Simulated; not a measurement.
Pulling on the N1–O2 bond in NO (multiplicity 2 held). Energies count from the point at 1.145 Å.


Restricted levels (R-, RO-) in cc, def2 and unpolarised 6-31G sets keep to the state of the molecule at rest. Unrestricted levels (U-) break spin symmetry where that is lower. Curves can end on different states.

Frozen-core correlation.

Run with an electronic-structure code. Values without a source in brackets are computed.

Energies in kcal/mol.

```tsv
R (Å)	RO-HF/cc-pVDZ	U-SCS-MP2/cc-pVDZ	U-CCSD/cc-pVDZ	U-CCSD(T)/cc-pVDZ
0.916	113.4	139.6	138.5	141.5
1.030	15.1	28.1	27.7	29.5
1.145	0.0	0.0	0.0	0.0
1.259	22.5	36.2	9.7	8.6
1.374	59.5	64.7	34.0	31.4
1.546	118.7	100.4	73.2	71.1
1.717	178.1	127.9	100.7	101.2
2.004	253.7	136.2	120.3	124.2
2.290	312.7	135.7	124.0	129.4
2.633	364.9	135.2	124.5	130.5
3.091	412.4	135.3	124.8	130.8
3.664	448.2	135.5	125.1	131.1
4.580	476.0	135.6	125.2	131.2
```

Doubts at one or more of the structures used: a restricted determinant that unrestricted orbitals would lower (RO-HF/cc-pVDZ); a spin-contaminated determinant (U-SCS-MP2/cc-pVDZ, U-CCSD/cc-pVDZ, U-CCSD(T)/cc-pVDZ); T1 above 0.05 (U-CCSD/cc-pVDZ, U-CCSD(T)/cc-pVDZ); the program's own flag: large difference (U-CCSD/cc-pVDZ, U-CCSD(T)/cc-pVDZ).
